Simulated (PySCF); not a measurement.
# CH₅ClSi: core binding energies at several levels of theory, part 2 of 3

PySCF 2.14.0. Atoms count from 0. The steps go on from the part before.

**6. Core-electron binding energies: PBE, X2C**

Job settings and geometry (Å):

```
{"job": {"kind": "xps", "xc": "PBE"}, "charge": 0, "multiplicity": 1}
Si    -0.026184     0.736456     0.379981
C      1.860404     0.579860     0.382917
Cl     2.585997     2.067936     1.067586
H     -0.508362     0.924846     1.778183
H     -0.423998     1.902975    -0.458979
H     -0.620189    -0.513890    -0.188044
H      2.259223     0.446384    -0.633260
H      2.196336    -0.271051     0.993283
```

Level: delta-SCF UKS PBE, pcX-2 on the ionised atom, pcseg-1 elsewhere, spin-free X2C.

The program printed:

```text
ground state, core basis on atom 0 (Si), 117 functions
  cycle   1  E = -792.25251275  |g| = 2.27e-01
  cycle   2  E = -792.24963790  |g| = 2.55e-01
  cycle   3  E = -792.26743518  |g| = 6.00e-02
  cycle   4  E = -792.26827866  |g| = 2.35e-02
  cycle   5  E = -792.26843013  |g| = 5.66e-03
  cycle   6  E = -792.26844121  |g| = 7.88e-04
  cycle   7  E = -792.26844250  |g| = 9.72e-05
  E(ground) = -792.26832978 Eh
hole in Si 1s of atom 0
  cycle   1  E = -723.43774701  |g| = 4.42e+00
  cycle   2  E = -723.25550595  |g| = 2.37e+00
  cycle   3  E = -724.03760390  |g| = 8.64e-01
  cycle   4  E = -724.44043190  |g| = 3.52e-01
  cycle   5  E = -724.50340906  |g| = 1.72e-01
  cycle   6  E = -724.51918658  |g| = 4.20e-02
  cycle   7  E = -724.51999677  |g| = 1.41e-02
  cycle   8  E = -724.52012356  |g| = 1.84e-03
  cycle   9  E = -724.52012559  |g| = 4.79e-04
  E(ion) = -724.51996464 Eh   <S^2> = 0.7515   hole on atom = 1.000   binding energy = 1843.527 eV
hole in Si 2p of atom 0
  cycle   1  E = -788.02333757  |g| = 1.23e+00
  cycle   2  E = -787.79335310  |g| = 1.21e+00
  cycle   3  E = -788.29955468  |g| = 2.63e-01
  cycle   4  E = -788.34081537  |g| = 1.14e-01
  cycle   5  E = -788.34674918  |g| = 6.23e-02
  cycle   6  E = -788.34885092  |g| = 1.27e-02
  cycle   7  E = -788.34893989  |g| = 1.85e-03
  cycle   8  E = -788.34894308  |g| = 6.36e-04
  cycle   9  E = -788.34894310  |g| = 7.14e-05
  E(ion) = -788.34878927 Eh   <S^2> = 0.7519   hole on atom = 1.002   binding energy = 106.656 eV
  2p3/2 = 106.439 eV   2p1/2 = 107.062 eV
ground state, core basis on atom 1 (C), 106 functions
  cycle   1  E = -792.20366351  |g| = 7.55e-02
  cycle   2  E = -792.20334087  |g| = 4.39e-02
  cycle   3  E = -792.20333514  |g| = 4.54e-02
  cycle   4  E = -792.20387585  |g| = 6.32e-03
  cycle   5  E = -792.20388774  |g| = 3.98e-04
  E(ground) = -792.20355473 Eh
hole in C 1s of atom 1
  cycle   1  E = -780.93794726  |g| = 1.52e+00
  cycle   2  E = -779.51609946  |g| = 2.26e+00
  cycle   3  E = -781.40531845  |g| = 4.53e-01
  cycle   4  E = -781.47910894  |g| = 2.19e-01
  cycle   5  E = -781.50635846  |g| = 3.88e-02
  cycle   6  E = -781.50735718  |g| = 8.72e-03
  cycle   7  E = -781.50740207  |g| = 2.22e-03
  cycle   8  E = -781.50740320  |g| = 4.11e-04
  E(ion) = -781.50708167 Eh   <S^2> = 0.7639   hole on atom = 1.000   binding energy = 291.066 eV
ground state, core basis on atom 2 (Cl), 117 functions
  cycle   1  E = -792.39039807  |g| = 4.15e-01
  cycle   2  E = -792.39035971  |g| = 6.01e-02
  cycle   3  E = -792.38976602  |g| = 6.80e-02
  cycle   4  E = -792.39066138  |g| = 1.96e-02
  cycle   5  E = -792.39075851  |g| = 3.48e-03
  cycle   6  E = -792.39076231  |g| = 3.45e-04
  E(ground) = -792.39028941 Eh
hole in Cl 1s of atom 2
  cycle   1  E = -687.35040626  |g| = 5.56e+00
  cycle   2  E = -686.73763938  |g| = 2.61e+00
  cycle   3  E = -683.39785698  |g| = 2.36e+00
  cycle   4  E = -688.56423345  |g| = 2.31e-01
  cycle   5  E = -688.55940768  |g| = 2.86e-01
  cycle   6  E = -688.59974650  |g| = 5.92e-02
  cycle   7  E = -688.60159401  |g| = 9.71e-03
  cycle   8  E = -688.60166140  |g| = 2.41e-03
  cycle   9  E = -688.60166577  |g| = 7.70e-04
  cycle  10  E = -688.60166522  |g| = 1.43e-04
  E(ion) = -688.60104888 Eh   <S^2> = 0.7510   hole on atom = 1.000   binding energy = 2824.249 eV
hole in Cl 2p of atom 2
  cycle   1  E = -784.36730111  |g| = 1.67e+00
  cycle   2  E = -783.48124185  |g| = 1.71e+00
  cycle   3  E = -784.58999142  |g| = 5.81e-01
  cycle   4  E = -784.80750477  |g| = 1.99e-01
  cycle   5  E = -784.81736116  |g| = 1.37e-01
  cycle   6  E = -784.82732943  |g| = 1.40e-02
  cycle   7  E = -784.82747145  |g| = 2.50e-03
  cycle   8  E = -784.82747500  |g| = 5.90e-04
  cycle   9  E = -784.82747563  |g| = 1.10e-04
  E(ion) = -784.82691584 Eh   <S^2> = 0.7519   hole on atom = 1.001   binding energy = 205.810 eV
  2p3/2 = 205.046 eV   2p1/2 = 206.720 eV
```

Wall time 8 s (1 thread of Arm Neoverse V2, shared host); peak memory 0.42 GiB.

The holes in one table. −ε is the ground-state orbital energy:

| hole | stands for | environment | ΔSCF (eV; 2p as the shell's mean) | −ε (eV) | ⟨S²⟩ |
| --- | --- | --- | --- | --- | --- |
| Si1s on Si0 | Si0 | silicon bonded to C, 3 H | 1843.53 | 1783.7 | 0.751 |
| Si2p on Si0 | Si0 | silicon bonded to C, 3 H | 106.65 | 94.3 | 0.752 |
| C1s on C1 | C1 | sp3 CH2 bonded to Cl and Si | 291.07 | 270.7 | 0.764 |
| Cl1s on Cl2 | Cl2 | chlorine bonded to C | 2824.25 | 2748.4 | 0.751 |
| Cl2p on Cl2 | Cl2 | chlorine bonded to C | 205.60 | 190.1 | 0.752 |

With the spin-orbit splitting: Si0 2p3/2 106.44, 2p1/2 107.06 eV; Cl2 2p3/2 205.05, 2p1/2 206.72 eV. The table gives each 2p level as the mean over the whole 2p shell (two parts 2p3/2, one part 2p1/2), which differs a little from the single hole in the log.

**7. X-ray photoelectron lines: HF, X2C**

Same as in step 6 but for these lines:

```diff
@@ -1,2 +1,2 @@
-{"job": {"kind": "xps", "xc": "PBE"}, "charge": 0, "multiplicity": 1}
+{"job": {"kind": "xps", "xc": "HF"}, "charge": 0, "multiplicity": 1}
 Si    -0.026184     0.736456     0.379981
```

Level: delta-SCF UKS HF, pcX-2 on the ionised atom, pcseg-1 elsewhere, spin-free X2C.

The program printed:

```text
ground state, core basis on atom 0 (Si), 117 functions
  cycle   1  E = -790.99360131  |g| = 3.74e-01
  cycle   2  E = -791.03772059  |g| = 2.03e-01
  cycle   3  E = -791.04843891  |g| = 3.77e-02
  cycle   4  E = -791.04925391  |g| = 6.63e-03
  cycle   5  E = -791.04927495  |g| = 1.87e-03
  cycle   6  E = -791.04927711  |g| = 5.83e-04
  cycle   7  E = -791.04927736  |g| = 1.39e-04
  E(ground) = -791.04927736 Eh
hole in Si 1s of atom 0
  cycle   1  E = -722.09722818  |g| = 4.32e+00
  cycle   2  E = -723.04910876  |g| = 1.00e+00
  cycle   3  E = -723.14260412  |g| = 7.56e-02
  cycle   4  E = -723.14411741  |g| = 1.32e-02
  cycle   5  E = -723.14423731  |g| = 4.72e-03
  cycle   6  E = -723.14427318  |g| = 2.39e-03
  cycle   7  E = -723.14428743  |g| = 1.27e-03
  cycle   8  E = -723.14429201  |g| = 6.09e-04
  cycle   9  E = -723.14429303  |g| = 2.27e-04
  E(ion) = -723.14429303 Eh   <S^2> = 0.7551   hole on atom = 1.000   binding energy = 1847.789 eV
hole in Si 2p of atom 0
  cycle   1  E = -786.80845344  |g| = 1.20e+00
  cycle   2  E = -787.09754420  |g| = 3.87e-01
  cycle   3  E = -787.12329180  |g| = 2.83e-02
  cycle   4  E = -787.12383864  |g| = 1.10e-02
  cycle   5  E = -787.12398558  |g| = 6.05e-03
  cycle   6  E = -787.12406051  |g| = 3.23e-03
  cycle   7  E = -787.12408526  |g| = 1.47e-03
  cycle   8  E = -787.12409122  |g| = 5.12e-04
  cycle   9  E = -787.12409187  |g| = 1.63e-04
  E(ion) = -787.12409187 Eh   <S^2> = 0.7617   hole on atom = 1.002   binding energy = 106.810 eV
  2p3/2 = 106.608 eV   2p1/2 = 107.202 eV
ground state, core basis on atom 1 (C), 106 functions
  cycle   1  E = -790.98644462  |g| = 3.18e-02
  cycle   2  E = -790.98661211  |g| = 6.79e-03
  cycle   3  E = -790.98662435  |g| = 3.11e-03
  cycle   4  E = -790.98662719  |g| = 5.00e-04
  E(ground) = -790.98662719 Eh
hole in C 1s of atom 1
  cycle   1  E = -779.69308007  |g| = 1.49e+00
  cycle   2  E = -779.97645404  |g| = 8.98e-01
  cycle   3  E = -780.25345806  |g| = 1.34e-01
  cycle   4  E = -780.26185565  |g| = 2.63e-02
  cycle   5  E = -780.26268808  |g| = 1.64e-02
  cycle   6  E = -780.26340578  |g| = 9.62e-03
  cycle   7  E = -780.26379077  |g| = 4.12e-03
  cycle   8  E = -780.26385940  |g| = 2.08e-03
  cycle   9  E = -780.26387540  |g| = 9.90e-04
  cycle  10  E = -780.26387895  |g| = 2.97e-04
  E(ion) = -780.26387895 Eh   <S^2> = 0.8154   hole on atom = 1.000   binding energy = 291.781 eV
ground state, core basis on atom 2 (Cl), 117 functions
  cycle   1  E = -791.16733867  |g| = 1.17e-01
  cycle   2  E = -791.16756063  |g| = 1.26e-02
  cycle   3  E = -791.16757737  |g| = 4.33e-03
  cycle   4  E = -791.16758144  |g| = 1.15e-03
  cycle   5  E = -791.16758201  |g| = 3.95e-04
  E(ground) = -791.16758201 Eh
hole in Cl 1s of atom 2
  cycle   1  E = -685.96407202  |g| = 5.42e+00
  cycle   2  E = -687.05806095  |g| = 1.15e+00
  cycle   3  E = -687.17837794  |g| = 1.14e-01
  cycle   4  E = -687.18141678  |g| = 2.18e-02
  cycle   5  E = -687.18163086  |g| = 5.79e-03
  cycle   6  E = -687.18166142  |g| = 2.26e-03
  cycle   7  E = -687.18166869  |g| = 8.40e-04
  cycle   8  E = -687.18167010  |g| = 3.59e-04
  E(ion) = -687.18167010 Eh   <S^2> = 0.7530   hole on atom = 1.000   binding energy = 2829.601 eV
hole in Cl 2p of atom 2
  cycle   1  E = -783.14624334  |g| = 1.63e+00
  cycle   2  E = -783.54506811  |g| = 5.62e-01
  cycle   3  E = -783.59563751  |g| = 3.40e-02
  cycle   4  E = -783.59648689  |g| = 1.53e-02
  cycle   5  E = -783.59670208  |g| = 7.73e-03
  cycle   6  E = -783.59679663  |g| = 3.57e-03
  cycle   7  E = -783.59682454  |g| = 1.56e-03
  cycle   8  E = -783.59683102  |g| = 5.49e-04
  cycle   9  E = -783.59683178  |g| = 1.45e-04
  E(ion) = -783.59683178 Eh   <S^2> = 0.7642   hole on atom = 1.001   binding energy = 206.011 eV
  2p3/2 = 205.448 eV   2p1/2 = 207.054 eV
```

Wall time 7.5 s (1 thread of Arm Neoverse V2, shared host); peak memory 0.42 GiB.

Binding energies by hole, beside the orbital energy of the ground state; the difference holds orbital relaxation and, for a density functional, its self-interaction error:

| hole | stands for | environment | ΔSCF (eV; 2p as the shell's mean) | −ε (eV) | ⟨S²⟩ |
| --- | --- | --- | --- | --- | --- |
| Si1s on Si0 | Si0 | silicon bonded to C, 3 H | 1847.79 | 1876.3 | 0.755 |
| Si2p on Si0 | Si0 | silicon bonded to C, 3 H | 106.81 | 115.4 | 0.762 |
| C1s on C1 | C1 | sp3 CH2 bonded to Cl and Si | 291.78 | 307.3 | 0.815 |
| Cl1s on Cl2 | Cl2 | chlorine bonded to C | 2829.60 | 2862.7 | 0.753 |
| Cl2p on Cl2 | Cl2 | chlorine bonded to C | 205.98 | 218.2 | 0.764 |

With the spin-orbit splitting: Si0 2p3/2 106.61, 2p1/2 107.20 eV; Cl2 2p3/2 205.45, 2p1/2 207.05 eV. The table gives each 2p level as the mean over the whole 2p shell (two parts 2p3/2, one part 2p1/2), which differs a little from the single hole in the log.

**8. Core-electron binding energies: SCAN, X2C**

Same as in step 7 but for these lines:

```diff
@@ -1,2 +1,2 @@
-{"job": {"kind": "xps", "xc": "HF"}, "charge": 0, "multiplicity": 1}
+{"job": {"kind": "xps", "basis": "pcX-1"}, "charge": 0, "multiplicity": 1}
 Si    -0.026184     0.736456     0.379981
```

Level: delta-SCF UKS SCAN, pcX-1 on the ionised atom, pcseg-1 elsewhere, spin-free X2C.

The program printed:

```text
ground state, core basis on atom 0 (Si), 97 functions
  cycle   1  E = -792.68590569  |g| = 2.14e-01
  cycle   2  E = -792.68749454  |g| = 2.06e-01
  cycle   3  E = -792.69958157  |g| = 4.16e-02
  cycle   4  E = -792.69997221  |g| = 2.00e-02
  cycle   5  E = -792.70008454  |g| = 4.01e-03
  cycle   6  E = -792.70009077  |g| = 6.01e-04
  cycle   7  E = -792.70008920  |g| = 1.08e-04
  E(ground) = -792.69282404 Eh
hole in Si 1s of atom 0
  cycle   1  E = -723.76582454  |g| = 4.35e+00
  cycle   2  E = -724.02973678  |g| = 2.03e+00
  cycle   3  E = -724.60446026  |g| = 5.92e-01
  cycle   4  E = -724.79058630  |g| = 2.05e-01
  cycle   5  E = -724.81503638  |g| = 7.77e-02
  cycle   6  E = -724.81803186  |g| = 2.98e-02
  cycle   7  E = -724.81848081  |g| = 8.13e-03
  cycle   8  E = -724.81852168  |g| = 2.02e-03
  cycle   9  E = -724.81852377  |g| = 4.09e-04
  E(ion) = -724.81878142 Eh   <S^2> = 0.7523   hole on atom = 1.000   binding energy = 1846.947 eV
hole in Si 2p of atom 0
  cycle   1  E = -788.42116620  |g| = 1.22e+00
  cycle   2  E = -788.38087379  |g| = 9.97e-01
  cycle   3  E = -788.71481347  |g| = 1.84e-01
  cycle   4  E = -788.73474821  |g| = 7.53e-02
  cycle   5  E = -788.73755715  |g| = 3.71e-02
  cycle   6  E = -788.73832879  |g| = 7.27e-03
  cycle   7  E = -788.73835669  |g| = 2.16e-03
  cycle   8  E = -788.73835991  |g| = 4.23e-04
  E(ion) = -788.74181412 Eh   <S^2> = 0.7522   hole on atom = 1.002   binding energy = 107.512 eV
  2p3/2 = 107.297 eV   2p1/2 = 107.917 eV
ground state, core basis on atom 1 (C), 85 functions
  cycle   1  E = -792.60197035  |g| = 4.82e-02
  cycle   2  E = -792.60174594  |g| = 5.58e-02
  cycle   3  E = -792.60253996  |g| = 1.22e-02
  cycle   4  E = -792.60257981  |g| = 2.89e-03
  cycle   5  E = -792.60258310  |g| = 5.58e-04
  cycle   6  E = -792.60258361  |g| = 6.79e-05
  E(ground) = -792.63705492 Eh
hole in C 1s of atom 1
  cycle   1  E = -781.30306217  |g| = 1.50e+00
  cycle   2  E = -780.30153378  |g| = 1.99e+00
  cycle   3  E = -781.78258409  |g| = 4.39e-01
  cycle   4  E = -781.86059547  |g| = 1.56e-01
  cycle   5  E = -781.87458317  |g| = 3.18e-02
  cycle   6  E = -781.87523738  |g| = 6.92e-03
  cycle   7  E = -781.87527442  |g| = 2.96e-03
  cycle   8  E = -781.87528719  |g| = 1.26e-03
  cycle   9  E = -781.87529053  |g| = 4.21e-04
  E(ion) = -781.90595747 Eh   <S^2> = 0.7764   hole on atom = 1.000   binding energy = 292.008 eV
ground state, core basis on atom 2 (Cl), 97 functions
  cycle   1  E = -792.78094399  |g| = 3.16e-01
  cycle   2  E = -792.78089264  |g| = 4.87e-02
  cycle   3  E = -792.78047961  |g| = 5.53e-02
  cycle   4  E = -792.78127815  |g| = 1.19e-02
  cycle   5  E = -792.78130514  |g| = 2.35e-03
  cycle   6  E = -792.78130755  |g| = 1.82e-04
  E(ground) = -792.80310083 Eh
hole in Cl 1s of atom 2
  cycle   1  E = -687.58615015  |g| = 5.47e+00
  cycle   2  E = -687.97752409  |g| = 2.15e+00
  cycle   3  E = -688.51959713  |g| = 7.66e-01
  cycle   4  E = -688.80483844  |g| = 1.70e-01
  cycle   5  E = -688.82021743  |g| = 5.36e-02
  cycle   6  E = -688.82108041  |g| = 3.40e-02
  cycle   7  E = -688.82164791  |g| = 7.06e-03
  cycle   8  E = -688.82168059  |g| = 1.32e-03
  cycle   9  E = -688.82168179  |g| = 3.83e-04
  E(ion) = -688.85094430 Eh   <S^2> = 0.7525   hole on atom = 1.000   binding energy = 2828.682 eV
hole in Cl 2p of atom 2
  cycle   1  E = -784.71873780  |g| = 1.69e+00
  cycle   2  E = -784.68718216  |g| = 1.24e+00
  cycle   3  E = -785.12863036  |g| = 2.52e-01
  cycle   4  E = -785.16778060  |g| = 9.60e-02
  cycle   5  E = -785.17197066  |g| = 4.97e-02
  cycle   6  E = -785.17323985  |g| = 6.00e-03
  cycle   7  E = -785.17326479  |g| = 1.55e-03
  cycle   8  E = -785.17326594  |g| = 3.87e-04
  E(ion) = -785.20343047 Eh   <S^2> = 0.7516   hole on atom = 1.001   binding energy = 206.798 eV
  2p3/2 = 206.181 eV   2p1/2 = 207.824 eV
```

Run time: 9.4 s. Hardware: 1 thread of Arm Neoverse V2, shared host; peak memory 0.42 GiB.

Binding energies by hole, beside the orbital energy of the ground state; the difference holds orbital relaxation and, for a density functional, its self-interaction error:

| hole | stands for | environment | ΔSCF (eV; 2p as the shell's mean) | −ε (eV) | ⟨S²⟩ |
| --- | --- | --- | --- | --- | --- |
| Si1s on Si0 | Si0 | silicon bonded to C, 3 H | 1846.95 | 1793.6 | 0.752 |
| Si2p on Si0 | Si0 | silicon bonded to C, 3 H | 107.50 | 96.5 | 0.752 |
| C1s on C1 | C1 | sp3 CH2 bonded to Cl and Si | 292.01 | 275.1 | 0.776 |
| Cl1s on Cl2 | Cl2 | chlorine bonded to C | 2828.68 | 2763.6 | 0.753 |
| Cl2p on Cl2 | Cl2 | chlorine bonded to C | 206.73 | 193.3 | 0.752 |

With the spin-orbit splitting: Si0 2p3/2 107.30, 2p1/2 107.92 eV; Cl2 2p3/2 206.18, 2p1/2 207.82 eV. The table gives each 2p level as the mean over the whole 2p shell (two parts 2p3/2, one part 2p1/2), which differs a little from the single hole in the log.

**9. X-ray photoelectron lines: SCAN, X2C**

Same as in step 8 but for these lines:

```diff
@@ -1,2 +1,2 @@
-{"job": {"kind": "xps", "basis": "pcX-1"}, "charge": 0, "multiplicity": 1}
+{"job": {"kind": "xps", "basis": "def2-TZVP"}, "charge": 0, "multiplicity": 1}
 Si    -0.026184     0.736456     0.379981
```

Level: delta-SCF UKS SCAN, def2-TZVP on the ionised atom, pcseg-1 elsewhere, spin-free X2C.

The program printed:

```text
ground state, core basis on atom 0 (Si), 94 functions
  cycle   1  E = -792.63262563  |g| = 2.18e-01
  cycle   2  E = -792.63397056  |g| = 2.11e-01
  cycle   3  E = -792.64644682  |g| = 4.46e-02
  cycle   4  E = -792.64693834  |g| = 1.84e-02
  cycle   5  E = -792.64703591  |g| = 4.05e-03
  cycle   6  E = -792.64704324  |g| = 6.72e-04
  cycle   7  E = -792.64704216  |g| = 1.31e-04
  E(ground) = -792.64070073 Eh
hole in Si 1s of atom 0
  cycle   1  E = -723.69413244  |g| = 2.95e+00
  cycle   2  E = -723.85883793  |g| = 1.63e+00
  cycle   3  E = -724.43930176  |g| = 5.08e-01
  cycle   4  E = -724.61331364  |g| = 1.41e-01
  cycle   5  E = -724.62284711  |g| = 7.64e-02
  cycle   6  E = -724.62623123  |g| = 1.41e-02
  cycle   7  E = -724.62632564  |g| = 4.97e-03
  cycle   8  E = -724.62634062  |g| = 1.00e-03
  cycle   9  E = -724.62634272  |g| = 3.88e-04
  E(ion) = -724.62720249 Eh   <S^2> = 0.7522   hole on atom = 1.000   binding energy = 1850.742 eV
hole in Si 2p of atom 0
  cycle   1  E = -788.36825140  |g| = 1.18e+00
  cycle   2  E = -788.29394864  |g| = 9.42e-01
  cycle   3  E = -788.64326557  |g| = 2.26e-01
  cycle   4  E = -788.67733595  |g| = 6.96e-02
  cycle   5  E = -788.67944548  |g| = 4.08e-02
  cycle   6  E = -788.68039126  |g| = 8.10e-03
  cycle   7  E = -788.68042592  |g| = 1.50e-03
  cycle   8  E = -788.68042682  |g| = 5.16e-04
  cycle   9  E = -788.68042642  |g| = 8.26e-05
  E(ion) = -788.68629583 Eh   <S^2> = 0.7519   hole on atom = 1.003   binding energy = 107.605 eV
  2p3/2 = 107.407 eV   2p1/2 = 108.017 eV
ground state, core basis on atom 1 (C), 92 functions
  cycle   1  E = -792.62448170  |g| = 2.50e-02
  cycle   2  E = -792.62453742  |g| = 1.98e-02
  cycle   3  E = -792.62465611  |g| = 3.21e-03
  cycle   4  E = -792.62465515  |g| = 2.02e-03
  cycle   5  E = -792.62465744  |g| = 2.86e-04
  E(ground) = -792.65916393 Eh
hole in C 1s of atom 1
  cycle   1  E = -781.32350647  |g| = 1.47e+00
  cycle   2  E = -780.32840518  |g| = 1.86e+00
  cycle   3  E = -781.75334870  |g| = 5.02e-01
  cycle   4  E = -781.86810136  |g| = 1.50e-01
  cycle   5  E = -781.88139933  |g| = 3.49e-02
  cycle   6  E = -781.88216241  |g| = 8.25e-03
  cycle   7  E = -781.88221457  |g| = 3.37e-03
  cycle   8  E = -781.88223299  |g| = 1.45e-03
  cycle   9  E = -781.88223716  |g| = 6.23e-04
  cycle  10  E = -781.88223839  |g| = 2.55e-04
  E(ion) = -781.91280776 Eh   <S^2> = 0.7760   hole on atom = 1.000   binding energy = 292.423 eV
ground state, core basis on atom 2 (Cl), 94 functions
  cycle   1  E = -792.63128310  |g| = 4.02e-02
  cycle   2  E = -792.63120627  |g| = 3.22e-02
  cycle   3  E = -792.63140139  |g| = 1.36e-02
  cycle   4  E = -792.63144622  |g| = 3.14e-03
  cycle   5  E = -792.63145303  |g| = 3.42e-04
  E(ground) = -792.65236644 Eh
hole in Cl 1s of atom 2
  cycle   1  E = -687.42441137  |g| = 3.72e+00
  cycle   2  E = -687.27596961  |g| = 1.89e+00
  cycle   3  E = -688.02822162  |g| = 8.55e-01
  cycle   4  E = -688.50953565  |g| = 1.10e-01
  cycle   5  E = -688.51138702  |g| = 9.34e-02
  cycle   6  E = -688.51565787  |g| = 1.80e-02
  cycle   7  E = -688.51584832  |g| = 4.23e-03
  cycle   8  E = -688.51585910  |g| = 1.04e-03
  cycle   9  E = -688.51586165  |g| = 3.74e-04
  E(ion) = -688.54728586 Eh   <S^2> = 0.7523   hole on atom = 1.000   binding energy = 2832.844 eV
hole in Cl 2p of atom 2
  cycle   1  E = -784.55783898  |g| = 1.61e+00
  cycle   2  E = -784.17076316  |g| = 1.34e+00
  cycle   3  E = -784.88766582  |g| = 3.98e-01
  cycle   4  E = -784.99823161  |g| = 1.25e-01
  cycle   5  E = -785.00229445  |g| = 8.90e-02
  cycle   6  E = -785.00644797  |g| = 8.40e-03
  cycle   7  E = -785.00649790  |g| = 1.94e-03
  cycle   8  E = -785.00650253  |g| = 5.89e-04
  cycle   9  E = -785.00650065  |g| = 2.79e-04
  E(ion) = -785.03604281 Eh   <S^2> = 0.7514   hole on atom = 1.001   binding energy = 207.251 eV
  2p3/2 = 206.648 eV   2p1/2 = 208.271 eV
```

Wall time 11 s (1 thread of Arm Neoverse V2, shared host); peak memory 0.42 GiB.

Binding energies by hole, beside the orbital energy of the ground state; the difference holds orbital relaxation and, for a density functional, its self-interaction error:

| hole | stands for | environment | ΔSCF (eV; 2p as the shell's mean) | −ε (eV) | ⟨S²⟩ |
| --- | --- | --- | --- | --- | --- |
| Si1s on Si0 | Si0 | silicon bonded to C, 3 H | 1850.74 | 1794.5 | 0.752 |
| Si2p on Si0 | Si0 | silicon bonded to C, 3 H | 107.61 | 96.5 | 0.752 |
| C1s on C1 | C1 | sp3 CH2 bonded to Cl and Si | 292.42 | 275.1 | 0.776 |
| Cl1s on Cl2 | Cl2 | chlorine bonded to C | 2832.84 | 2764.3 | 0.752 |
| Cl2p on Cl2 | Cl2 | chlorine bonded to C | 207.19 | 193.6 | 0.751 |

With the spin-orbit splitting: Si0 2p3/2 107.41, 2p1/2 108.02 eV; Cl2 2p3/2 206.65, 2p1/2 208.27 eV. The table gives each 2p level as the mean over the whole 2p shell (two parts 2p3/2, one part 2p1/2), which differs a little from the single hole in the log.

(Continued in part 3 of 3.)
